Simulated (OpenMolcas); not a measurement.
# quartet PH2: a chain of runs, part 2 of 2

OpenMolcas 26.06.

### 5 The energy at SC-NEVPT2(3,3)/3-21G (run 4)

File input.xyz:

```xyz
3

P      0.514470    -0.302750     0.252680
H      0.111510     1.027360     0.172420
H     -0.625980    -0.724620    -0.425100
```

File step4.input:

```
&GATEWAY
 BASLIB=$CurrDir
 COORD=input.xyz
 BASIS=3-21G
 GROUP=NoSym

&SEWARD

&RASSCF
 FILEORB=$CurrDir/step2.RasOrb
 SPIN=4
 NACTEL=3 0 0
 INACTIVE=7
 RAS2=3
 ORBLISTING=Nothing

&CASPT2
 SC-NEVPT2
 FROZEN=5
```

The basis set 3-21G is read from a file made from the Basis Set Exchange's data (not shown).

Command:

```
$ export MOLCAS_MEM=1860
$ pymolcas step4.input > step4.log
```

Log:

```text
--- Start Module: gateway ---

                                              &GATEWAY

                       available to each process: 1.9 GB of memory, 1 thread

 Basis Set     1 Label: P.3-21G
 Basis set is read from library:.
 basistype.tbl is not found

 Basis Set     2 Label: H.3-21G
 Basis set is read from library:.
 basistype.tbl is not found

++    Symmetry information:
      ---------------------

                    Character Table for C1

                             E
                    a        1  x, y, xy, Rz, z, xz, Ry, yz, Rx, I
--

++    Basis set information:
      ----------------------

      Basis set label: P.3-21G.........

      Electronic valence basis set:
      ------------------
      Associated Effective Charge  15.000000 au
      Associated Actual Charge     15.000000 au
      Nuclear Model: Point charge

      Shell  nPrim  nBasis  Cartesian Spherical Contaminant
         s       9       4        X
         p       6       3        X

      Basis set label: H.3-21G.........

      Electronic valence basis set:
      ------------------
      Associated Effective Charge   1.000000 au
      Associated Actual Charge      1.000000 au
      Nuclear Model: Point charge

      Shell  nPrim  nBasis  Cartesian Spherical Contaminant
         s       3       2        X
--

++    Molecular structure info:
      -------------------------

                    ************************************************
                    **** Cartesian Coordinates / bohr, angstrom ****
                    ************************************************

     Center  Label                x              y              z                     x              y              z
        1      P1               0.972207      -0.572115       0.477496              0.514470      -0.302750       0.252680
        2      H2               0.210723       1.941429       0.325827              0.111510       1.027360       0.172420
        3      H3              -1.182931      -1.369333      -0.803323             -0.625980      -0.724620      -0.425100

                    ***************************************
                    *    InterNuclear Distances / bohr    *
                    ***************************************

               1 P1            2 H2            3 H3
    1 P1       0.000000
    2 H2       2.630734        0.000000
    3 H3       2.630717        3.765421        0.000000

                    *******************************************
                    *    InterNuclear Distances / angstrom    *
                    *******************************************

               1 P1            2 H2            3 H3
    1 P1       0.000000
    2 H2       1.392125        0.000000
    3 H3       1.392116        1.992575        0.000000

                    **************************************
                    *    Valence Bond Angles / degree    *
                    **************************************
                          Atom centers                 Phi
                      2 H2       1 P1       3 H3        91.39
--

            Nuclear Potential Energy             11.66927113 au

--- Stop Module: gateway /rc=_RC_ALL_IS_WELL_ ---

--- Start Module: seward ---

                                              &SEWARD

                       available to each process: 1.9 GB of memory, 1 thread

               SEWARD will generate:
                  Multipole Moment integrals up to order  2
                  Kinetic Energy integrals
                  Nuclear Attraction integrals (point charge)
                  One-Electron Hamiltonian integrals
                  Velocity integrals
                  Orbital angular momentum around (  0.8831  -0.5197   0.4337 )
                  Velocity quadrupole around (  0.8831  -0.5197   0.4337 )
                  Two-Electron Repulsion integrals

                   Integrals are discarded if absolute value <: 1.00E-14
                   Integral cutoff threshold is set to       <: 1.00E-16

            Nuclear Potential Energy             11.66927113 au

      Basis set specifications :
      Symmetry species         a
      Basis functions           17

--- Stop Module: seward /rc=_RC_ALL_IS_WELL_ ---

--- Start Module: rasscf ---

                                              &RASSCF

                       available to each process: 1.9 GB of memory, 1 thread

      Header of the ONEINT file:
      --------------------------

      OrdInt status: non-squared

      Cartesian coordinates in angstrom:
      -----------------------------------------------------
      No.  Label        X            Y            Z
      -----------------------------------------------------
       1   P1         0.51447000  -0.30275000   0.25268000
       2   H2         0.11151000   1.02736000   0.17242000
       3   H3        -0.62598000  -0.72462000  -0.42510000
      -----------------------------------------------------
      Nuclear repulsion energy =   11.66927113

++    Wave function specifications:
      -----------------------------

      Number of closed shell electrons          14
      Number of electrons in active shells       3
      Max number of holes in RAS1 space          0
      Max nr of electrons in RAS3 space          0
      Number of inactive orbitals                7
      Number of active orbitals                  3
      Number of secondary orbitals               7
      Spin quantum number                      1.5
      State symmetry                             1
--

++    Orbital specifications:
      -----------------------

      Symmetry species                           1
                                                 a
      Frozen orbitals                            0
      Inactive orbitals                          7
      Active orbitals                            3
      RAS1 orbitals                              0
      RAS2 orbitals                              3
      RAS3 orbitals                              0
      Secondary orbitals                         7
      Deleted orbitals                           0
      Number of basis functions                 17
--

++    CI expansion specifications:
      ----------------------------

      Number of CSFs                             1
      Number of determinants                     1
      Number of root(s) required                 1
      Root chosen for geometry opt.              1
      CI root used                               1

      highest root included in the CI            1
      max. size of the explicit Hamiltonian      1
--

++    Optimization specifications:
      ----------------------------

      RASSCF algorithm: Conventional
      Maximum number of macro iterations       200
      Maximum number of SX iterations          100
      Threshold for RASSCF energy            1.000E-08
      Threshold for max MO rotation          1.000E-01
      Threshold for max BLB element          1.000E-04
      Level shift parameter                  5.000E-01
      Make Quasi-Newton update
--

      The MO-coefficients are taken from the file:
      step2.RasOrb
      Title: RASSCF average (pseudo-natural) orbitals

      Total molecular charge    0.00

      ************************************************************************************************************************
      *                                            Wave function control section                                             *
      ************************************************************************************************************************

                                         RASSCF iterations: Energy and convergence statistics
                                         ----------------------------------------------------

          iter iter root      energy       change     param      element    value   shift minimum  type update hh:mm:ss
 Nr of preliminary CI iterations:   1
        1   1    3    1  -339.88189450    0.00E+00  -7.05E-06    7  13 1 -5.02E-06   0.31   0.00    SX    NO    0:00:00
        2   1    3    1  -339.88189450   -1.68E-10  -5.48E-06   10  11 1  2.74E-06   0.31   0.00    SX    NO    0:00:00
        3   1    2    1  -339.88189450   -6.37E-11  -4.34E-06   10  11 1  2.17E-06   0.31   0.00    SX    NO    0:00:00
        4   1    2    1  -339.88189450   -3.05E-11  -3.49E-06   10  11 1  1.75E-06   0.31   0.00    SX    NO    0:00:00
      Convergence after  4 iterations
        5   1    2    1  -339.88189450   -1.71E-11  -3.49E-06   10  11 1  1.43E-06   0.31   0.00    SX    NO    0:00:00

      ************************************************************************************************************************
                                                      Wave function printout:
                       occupation of active orbitals, and spin coupling of open shells (u,d: Spin up or down)
      ************************************************************************************************************************

      Note: transformation to natural orbitals
      has been made, which may change the order of the CSFs.

      printout of CI-coefficients larger than  0.05 for root  1
      energy=    -339.881894
      conf/sym  111     Coeff  Weight
             1  uuu   1.00000 1.00000

      Natural orbitals and occupation numbers for root  1
      sym 1:   1.000000   1.000000   1.000000

      ************************************************************************************************************************
      *                                                    Final results                                                     *
      ************************************************************************************************************************

++    Final optimization conditions:
      ------------------------------

      Average CI energy                            -339.88189450
      RASSCF energy for state  1                   -339.88189450
      Super-CI energy                                -0.00000000
      RASSCF energy change                           -0.00000000
      Max change in MO coefficients               4.539E-06
      Max non-diagonal density matrix element    -3.495E-06
      Maximum BLB matrix element                  1.432E-06
      (orbital pair  10,  11 in symmetry   1)
      Norm of electronic gradient            2.002E-06
--

      Final state energy(ies):
      ------------------------

::    RASSCF root number  1 Total energy:   -339.88189450
      Von Neumann Entropy (Root   1) =  1.50000

      Mulliken population analysis for root number:  1
      -----------------------------------------------

++    Molecular charges:
      ------------------

      Mulliken charges per centre
      ---------------------------

                P1      H2      H3
      Total   14.7378  1.1311  1.1311

      N-E      0.2622 -0.1311 -0.1311

      Total electronic charge=   17.000000

      Total            charge=   -0.000000
--

      Expectation values of various properties for root number:  1
      -----------------------------------------------------------

++    Molecular properties:
      ---------------------

      Charge (e):
                      =   -0.0000
      Dipole Moment (debye):
      Origin of the operator (angstrom)=    0.4673   -0.2750    0.2295
                   X=  5.0938E-01               Y= -2.9978E-01               Z=  2.5018E-01           Total=  6.4181E-01
      Quadrupole Moment (debye*angstrom):
      Origin of the operator (angstrom)=    0.4673   -0.2750    0.2295
                  XX= -1.6112E+01              XY= -6.8726E-01              XZ= -7.5722E-01              YY= -1.7831E+01
                  YZ= -6.9870E-01              ZZ= -1.5375E+01
      In traceless form (debye*angstrom)
                  XX=  4.9070E-01              XY= -1.0309E+00              XZ= -1.1358E+00              YY= -2.0871E+00
                  YZ= -1.0480E+00              ZZ=  1.5964E+00
--

      Mulliken spin population analysis for root number:  1
      ---------------------------------------------------

++    Molecular charges:
      ------------------

      Mulliken spin population per centre
      ---------------------------

                P1      H2      H3
      Total    2.3865  0.3068  0.3067

      Total electronic spin=    3.000000
--

      Average orbitals are written to the RASORB file
      Natural orbitals for root   1 are written to the RASORB.1 file
      Spin density orbitals for root   1 are written to the SPDORB.1 file

--- Stop Module: rasscf /rc=_RC_ALL_IS_WELL_ ---

--- Start Module: caspt2 ---

                                              &CASPT2

                       available to each process: 1.9 GB of memory, 1 thread

 ###############################################################################
 ###    WARNING: User changed nr of frozen orbitals.                         ###
 ###############################################################################

++    Wave function specifications:
      -----------------------------

      Number of closed shell electrons           4
      Number of electrons in active shells       3
      Max number of holes in RAS1 space          0
      Max number of electrons in RAS3 space      0
      Number of inactive orbitals                2
      Number of active orbitals                  3
      Number of secondary orbitals               7
      Spin quantum number                      1.5
      State symmetry                             1
      Number of CSFs                             1
      Number of CASSCF root(s) available         1
      NEVPT2 state passed to geometry opt.       1
      A file JOBMIX will be created
      This is a high spin open shell RHF reference function
--

++    Orbital specifications:
      -----------------------

      Symmetry species                           1
                                                 a
      Frozen orbitals                            5
      Inactive orbitals                          2
      Active orbitals                            3
      Secondary orbitals                         7
      Deleted orbitals                           0
      Number of basis functions                 17
--

++    NEVPT2 specifications:
      ----------------------

      Type of calculation                        SS-NEVPT2
      Internal contraction for energies          partially and strongly contracted
                                                 (PC-NEVPT2 and SC-NEVPT2)
      Denominator threshold for SC-NEVPT2        1.00E-09
      Fock operator                              state-specific
      0th-order Hamiltonian                      DYALL
      IPEA shift                                 0.00
      Real shift                                 0.00
      Imaginary shift                            0.00
      The input orbitals will be transformed to quasi-canonical
--

--------------------------------------------------------------------------------
 Estimated memory requirements:
  POLY3 :                   250087
  RHS:                      251044
  SIGMA :                   251008
  PRPCTL:                        0
 Available workspace:    232491919

++ NEVPT2 computation for group   1

********************************************************************************
 Multi-State initialization phase begins for group   1
--------------------------------------------------------------------------------
********************************************************************************
 Compute H0 matrices for state    1
--------------------------------------------------------------------------------
--------------------------------------------------------------------------------
 H0 matrices have been computed.

********************************************************************************
  NEVPT2 EQUATION SOLUTION
--------------------------------------------------------------------------------
 ###############################################################################
 ###    Location: AixRd                                                      ###
 ###    File: LUCIEX                                                         ###
 ###    Premature abort while reading buffer from disk                       ###
 ###    End of file reached                                                  ###
 ###############################################################################

--- Stop Module: caspt2 /rc=-6 ---

.########################.
.# Non-zero return code #.
.########################.

    Timing: Wall=1.25 User=0.98 System=0.27
```

It took 1.4 s on 1 thread of Arm Neoverse V2, shared host; peak memory 0.37 GiB.

The run ended with an error.

### 6 A single-point energy at MRCI(3,3)/3-21G (run 5)

input.xyz is that of step 5.

File step5.inp:

```
* H2P MRCI

&GATEWAY
  BasLib = $CurrDir
  Coord = input.xyz
  Basis = 3-21G
  Group = NoSym

&SEWARD

&RASSCF
  FileOrb = $CurrDir/step2.RasOrb
  Spin = 4
  Nactel = 3 0 0
  Inactive = 7
  Ras2 = 3
  OrbListing = Nothing

&MOTRA
  LumOrb
  Frozen = 5

&GUGA
  Electrons = 7
  Spin = 4
  Inactive = 2
  Active = 3
  CIAll = 1

&MRCI
  SDCI
```

The basis set 3-21G is read from a file made from the Basis Set Exchange's data (not shown).

Command:

```
$ export MOLCAS_MEM=1860
$ pymolcas step5.inp > step5.log
```

Log, cut to the lines that bear on the results:

```text
--- Start Module: gateway ---
[...]
--- Stop Module: gateway /rc=_RC_ALL_IS_WELL_ ---
[...]
      Basis functions           17
[...]
      Number of active orbitals                  3
[...]
      Spin quantum number                      1.5
[...]
      Active orbitals                            3
[...]
      Number of CSFs                             1
[...]
      Number of root(s) required                 1
[...]
      Convergence after  4 iterations
[...]
      printout of CI-coefficients larger than  0.05 for root  1
      energy=    -339.881894
      conf/sym  111     Coeff  Weight
             1  uuu   1.00000 1.00000
      Natural orbitals and occupation numbers for root  1
      sym 1:   1.000000   1.000000   1.000000
      ************************************************************************************************************************
      *                                                    Final results                                                     *
[...]
::    RASSCF root number  1 Total energy:   -339.88189450
[...]
      Dipole Moment (debye):
      Origin of the operator (angstrom)=    0.4673   -0.2750    0.2295
                   X=  5.0938E-01               Y= -2.9978E-01               Z=  2.5018E-01           Total=  6.4181E-01
      Quadrupole Moment (debye*angstrom):
[...]
      *** WARNING: Default frozen orbitals is overwritten by user input.
      *** Default values:   5
[...]
--- Start Module: guga ---
[...]
--- Stop Module: guga /rc=_RC_ALL_IS_WELL_ ---
--- Start Module: mrci ---
[...]
       (But an ACPF correction will be computed)
       USE THE DEFAULT ACPF G-VALUE GFAC=  0.28571428571428570
[...]
                      CI ENERGY:  -339.93677089
[...]
                ACPF CORRECTION:    -0.00216520
[...]
      Total electronic charge=   17.000000
      Total            charge=   -0.000000
[...]
     ACPF CORRECTION:     -0.00216520
[...]
  CI State   1     Total energy:   -339.93677089     QDav:     -0.00307989     QACPF:     -0.00216520
[...]
--- Stop Module: mrci /rc=_RC_ALL_IS_WELL_ ---
[...]
```

It took 1.5 s on 1 thread of Arm Neoverse V2, shared host; peak memory 0.37 GiB.

### 7 What came out

The summary covers parts 1 to 2.

```
                                                quantity                value
                          run 1, UHF/3-21G: total energy        -339.88303 Eh
                         run 1, UHF/3-21G: dipole moment               0.62 D
    run 1, UHF/3-21G: HOMO energy (highest over α and β)             -3.82 eV
     run 1, UHF/3-21G: LUMO energy (lowest over α and β)             -0.98 eV
                                  run 1, UHF/3-21G: ⟨S²⟩                3.753
                  run 2, CASSCF(3,3)/3-21G: total energy        -339.88189 Eh
run 2, CASSCF(3,3)/3-21G: dipole moment (CASSCF density)               0.64 D
                  run 3, CASPT2(3,3)/3-21G: total energy        -339.92084 Eh
run 3, CASPT2(3,3)/3-21G: dipole moment (CASSCF density)               0.64 D
                    run 5, MRCI(3,3)/3-21G: total energy        -339.93677 Eh
  run 5, MRCI(3,3)/3-21G: dipole moment (CASSCF density)               0.64 D
                             run 4, SC-NEVPT2(3,3)/3-21G  no result (crashed)
```

In words: Mulliken charges (run 1, UHF/3-21G) run from -0.13 on H2 to +0.26 on P1; they depend strongly on the basis. Mulliken charges (run 2, CASSCF(3,3)/3-21G) run from -0.13 on H2 to +0.26 on P1. Mulliken charges (run 5, MRCI(3,3)/3-21G) of the CASSCF density run from -0.13 on H2 to +0.26 on P1. 1 of the 5 runs did not end normally.
